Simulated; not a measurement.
## Zr3As2: from a trial structure to a relaxed crystal

Level of theory: DFT PBE, scalar-relativistic, plane waves, PAW. Cutoff 420 eV, Γ-centred k mesh, Gaussian smearing, no spin polarisation in the final step.

The start puts Zr3As2 on the sites of a reported Mg3P2 cell (Pn-3m, No. 224), with As in place of P, Zr in place of Mg, at a guessed volume.

```xyz
10
Lattice="6.0074 0.0000 0.0000 0.0000 6.0074 0.0000 0.0000 0.0000 6.0074" Properties=species:S:1:pos:R:3 pbc="T T T"
Zr    0.0000    3.0037    3.0037
Zr    0.0000    3.0037    0.0000
Zr    3.0037    0.0000    3.0037
Zr    0.0000    0.0000    3.0037
Zr    3.0037    0.0000    0.0000
Zr    3.0037    3.0037    0.0000
As    1.5019    1.5019    1.5019
As    1.5019    4.5056    4.5056
As    4.5056    4.5056    1.5019
As    4.5056    1.5019    4.5056
```

Cell and atoms relax at zero pressure; the relaxation can't lower the symmetry of the start. After a coarse first stage the cell is made exact in the group found at 0.06 Å.

Formation energies are uncorrected and refer to the elements' standard structures at the same level.

Task: Which crystal results?

Result: It keeps Pn-3m (No. 224). Conventional cell: a = 6.271 Å. Around Zr lie 4 As at 2.72 Å and 4 Zr at 3.14 Å; As is coordinated by 6 Zr at 2.72 Å.

```
Zr As
1.0
     6.27077    0.00000    0.00000
     0.00000    6.27077    0.00000
     0.00000    0.00000    6.27077
Zr As
6 4
Direct
  0.00000 0.50000 0.50000
  0.00000 0.50000 0.00000
  0.50000 0.00000 0.50000
  0.00000 0.00000 0.50000
  0.50000 0.00000 0.00000
  0.50000 0.50000 0.00000
  0.25000 0.25000 0.25000
  0.25000 0.75000 0.75000
  0.75000 0.75000 0.25000
  0.75000 0.25000 0.75000
```

Task: What are its volume, energy, density and gap?

Result: The volume per atom is 24.66 Å³ and the density is 5.70 g/cm³. The energy over the elements is -0.57 eV/atom and the gap on the 6×6×6 mesh is 0 eV (a metal).

The final run used a 6×6×6 mesh on its 10-atom cell and 0.10 eV smearing. For metals, differences of a few meV/atom aren't resolved. A structure relaxed within its symmetry needn't be a true minimum.

Cost: 3 runs of about 2.3 core-minutes in all, on Arm Neoverse V2 (shared hosts).